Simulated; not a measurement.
**Molecular dynamics of ClH₄NSi**

input.yaml

```yaml
crystal:
  periodic: [false, false, false]
  atoms:
    - { symbol: Si, position_ang: [0.310175, 0.111533, -0.27238] }
    - { symbol: "N", position_ang: [0.92804, -0.06645, 1.514382] }
    - { symbol: H, position_ang: [0.489509, -0.583036, 2.296972] }
    - { symbol: H, position_ang: [1.499583, 0.711103, 1.86685] }
    - { symbol: H, position_ang: [1.71914, -0.39902, 0.422776] }
    - { symbol: Cl, position_ang: [-0.929275, 1.824724, -0.433495] }
    - { symbol: H, position_ang: [-0.659073, -1.052154, -0.232204] }
basis:
  gaussian: { orbitals: def2-SVP }
hamiltonian:
  xc: pbe
md:
  timestep: 0.5
  n_steps: 200
  ensemble: nve
  temperature: 100.0
  initial_velocities: maxwell_boltzmann
  seed: 9480
```

Run as:

```bash
$ dft run input.yaml --threads 1 --pin off --max-ram 2048MiB --backend cpu --events-out ev --progress --plain --runs-dir out
```

It starts at the highest image of a converged band. Of that band: Neighbouring images differ by up to 1.3 eV, so the band resolves the path poorly. A vibrational analysis at the climbing image gives one clearly imaginary mode, 1342i cm⁻¹: a first-order saddle point.

Output, in part (one step line in 7, the closing report, with atoms numbered from 0):

```
md step     0: t =     0.00 fs  T =   100.0 K  F+E_penalty+E_count = -21935.91788671 eV  E_kin = 0.064630 eV  conserved = -21935.85325671 eV  (26 SCF iters)
md step     7: t =     3.50 fs  T =    72.8 K  F+E_penalty+E_count = -21935.90009043 eV  E_kin = 0.047031 eV  conserved = -21935.85305973 eV  (30 SCF iters)
md step    14: t =     7.00 fs  T =   113.9 K  F+E_penalty+E_count = -21935.92650922 eV  E_kin = 0.073590 eV  conserved = -21935.85291961 eV  (29 SCF iters)
md step    21: t =    10.50 fs  T =   417.1 K  F+E_penalty+E_count = -21936.12229063 eV  E_kin = 0.269546 eV  conserved = -21935.85274459 eV  (29 SCF iters)
md step    28: t =    14.00 fs  T =  1110.2 K  F+E_penalty+E_count = -21936.57146822 eV  E_kin = 0.717546 eV  conserved = -21935.85392241 eV  (27 SCF iters)
md step    35: t =    17.50 fs  T =  1350.5 K  F+E_penalty+E_count = -21936.72711123 eV  E_kin = 0.872860 eV  conserved = -21935.85425172 eV  (27 SCF iters)
md step    42: t =    21.00 fs  T =  1316.6 K  F+E_penalty+E_count = -21936.70401839 eV  E_kin = 0.850900 eV  conserved = -21935.85311798 eV  (27 SCF iters)
md step    49: t =    24.50 fs  T =  1656.5 K  F+E_penalty+E_count = -21936.92447429 eV  E_kin = 1.070591 eV  conserved = -21935.85388329 eV  (27 SCF iters)
md step    56: t =    28.00 fs  T =  1546.7 K  F+E_penalty+E_count = -21936.85404291 eV  E_kin = 0.999653 eV  conserved = -21935.85438956 eV  (27 SCF iters)
md step    63: t =    31.50 fs  T =  1201.4 K  F+E_penalty+E_count = -21936.62981107 eV  E_kin = 0.776491 eV  conserved = -21935.85332018 eV  (28 SCF iters)
md step    70: t =    35.00 fs  T =  1321.0 K  F+E_penalty+E_count = -21936.70712127 eV  E_kin = 0.853755 eV  conserved = -21935.85336603 eV  (28 SCF iters)
md step    77: t =    38.50 fs  T =  1130.8 K  F+E_penalty+E_count = -21936.58401639 eV  E_kin = 0.730834 eV  conserved = -21935.85318282 eV  (27 SCF iters)
md step    84: t =    42.00 fs  T =  1017.8 K  F+E_penalty+E_count = -21936.51190894 eV  E_kin = 0.657830 eV  conserved = -21935.85407930 eV  (28 SCF iters)
md step    91: t =    45.50 fs  T =  1317.1 K  F+E_penalty+E_count = -21936.70612065 eV  E_kin = 0.851258 eV  conserved = -21935.85486222 eV  (28 SCF iters)
md step    98: t =    49.00 fs  T =  1138.4 K  F+E_penalty+E_count = -21936.58924241 eV  E_kin = 0.735752 eV  conserved = -21935.85349032 eV  (28 SCF iters)
md step   105: t =    52.50 fs  T =   705.6 K  F+E_penalty+E_count = -21936.30945303 eV  E_kin = 0.456052 eV  conserved = -21935.85340132 eV  (30 SCF iters)
md step   112: t =    56.00 fs  T =   850.4 K  F+E_penalty+E_count = -21936.40432745 eV  E_kin = 0.549625 eV  conserved = -21935.85470239 eV  (28 SCF iters)
md step   119: t =    59.50 fs  T =   795.2 K  F+E_penalty+E_count = -21936.36772144 eV  E_kin = 0.513950 eV  conserved = -21935.85377140 eV  (30 SCF iters)
md step   126: t =    63.00 fs  T =   610.2 K  F+E_penalty+E_count = -21936.24730648 eV  E_kin = 0.394363 eV  conserved = -21935.85294327 eV  (28 SCF iters)
md step   133: t =    66.50 fs  T =   935.1 K  F+E_penalty+E_count = -21936.45873049 eV  E_kin = 0.604346 eV  conserved = -21935.85438422 eV  (27 SCF iters)
md step   140: t =    70.00 fs  T =   929.9 K  F+E_penalty+E_count = -21936.45496637 eV  E_kin = 0.600980 eV  conserved = -21935.85398651 eV  (28 SCF iters)
md step   147: t =    73.50 fs  T =   697.0 K  F+E_penalty+E_count = -21936.30368730 eV  E_kin = 0.450479 eV  conserved = -21935.85320851 eV  (27 SCF iters)
md step   154: t =    77.00 fs  T =   842.6 K  F+E_penalty+E_count = -21936.39849876 eV  E_kin = 0.544581 eV  conserved = -21935.85391735 eV  (27 SCF iters)
md step   161: t =    80.50 fs  T =   886.3 K  F+E_penalty+E_count = -21936.42680773 eV  E_kin = 0.572832 eV  conserved = -21935.85397612 eV  (29 SCF iters)
md step   168: t =    84.00 fs  T =   588.5 K  F+E_penalty+E_count = -21936.23408509 eV  E_kin = 0.380323 eV  conserved = -21935.85376251 eV  (28 SCF iters)
md step   175: t =    87.50 fs  T =   750.0 K  F+E_penalty+E_count = -21936.33954882 eV  E_kin = 0.484733 eV  conserved = -21935.85481565 eV  (27 SCF iters)
md step   182: t =    91.00 fs  T =   778.7 K  F+E_penalty+E_count = -21936.35694444 eV  E_kin = 0.503282 eV  conserved = -21935.85366290 eV  (28 SCF iters)
md step   189: t =    94.50 fs  T =   699.0 K  F+E_penalty+E_count = -21936.30569335 eV  E_kin = 0.451741 eV  conserved = -21935.85395248 eV  (27 SCF iters)
md step   196: t =    98.00 fs  T =   964.2 K  F+E_penalty+E_count = -21936.47799835 eV  E_kin = 0.623147 eV  conserved = -21935.85485089 eV  (27 SCF iters)
md step   200: t =   100.00 fs  T =  1079.1 K  F+E_penalty+E_count = -21936.55091422 eV  E_kin = 0.697442 eV  conserved = -21935.85347220 eV  (27 SCF iters)
Total energy: -21936.55094721 eV, -806.1533781817 hartree
Atom 0 at     0.249464     0.102700    -0.760336 Å, force     2.228269    -1.089145     0.084137 eV/Å
Atom 1 at     0.910041     0.139627     1.869116 Å, force     0.770073     1.559811    -0.285235 eV/Å
Atom 2 at     0.393718     1.018153     2.241330 Å, force     0.639669    -1.970998    -0.462927 eV/Å
Atom 3 at     1.945201     0.388913     1.945656 Å, force    -1.363057    -0.514775    -0.077754 eV/Å
Atom 4 at     0.742165    -0.740328     2.397811 Å, force    -0.111717     0.738585     0.003849 eV/Å
Atom 5 at    -0.858808     1.726045    -0.238968 Å, force    -1.464621     1.330790     0.410036 eV/Å
Atom 6 at    -0.568530    -1.136968    -0.405497 Å, force    -0.698616    -0.054269     0.327895 eV/Å
Dipole moment:     0.244866    -0.120855     0.801411 e Å
```

The run went to its last step. The conserved energy stayed within 0.31 meV per atom of its start (net change -0.031 meV per atom), so the integration is sound. The kinetic energy rose, since the run started high on the potential surface and went downhill. It ends in pieces (ClHSi + H3N), so much of that is their flight and rotation, not heat. A run of 0.1 ps of so small a system gives no equilibrium averages. The orbitals stay closed-shell, which can raise the energy where a bond breaks towards radicals; this wasn't checked here.

Between its relaxed ends the band would form N2–H5 and break Si1–H5. These pairs go: N2–H5 1.39 → 1.04 Å, Si1–H5 1.65 → 3.31 Å. In the last frame they stand as after the step (other bonds may differ from the relaxed reactants and products). Also parted: Si1–N2 1.90 → 2.71 Å. It ends as ClHSi + H3N. Pairs count as bonded within 1.25 times the sum of covalent radii (0.12 Å more for H–H).

Last frame:

```xyz
7
Properties=species:S:1:pos:R:3
Si 0.249 0.103 -0.760
N 0.910 0.140 1.869
H 0.394 1.018 2.241
H 1.945 0.389 1.946
H 0.742 -0.740 2.398
Cl -0.859 1.726 -0.239
H -0.569 -1.137 -0.406
```

The run took 5.1 min on 1 thread of Arm Neoverse V1, on a shared host, peak memory 0.11 GiB.
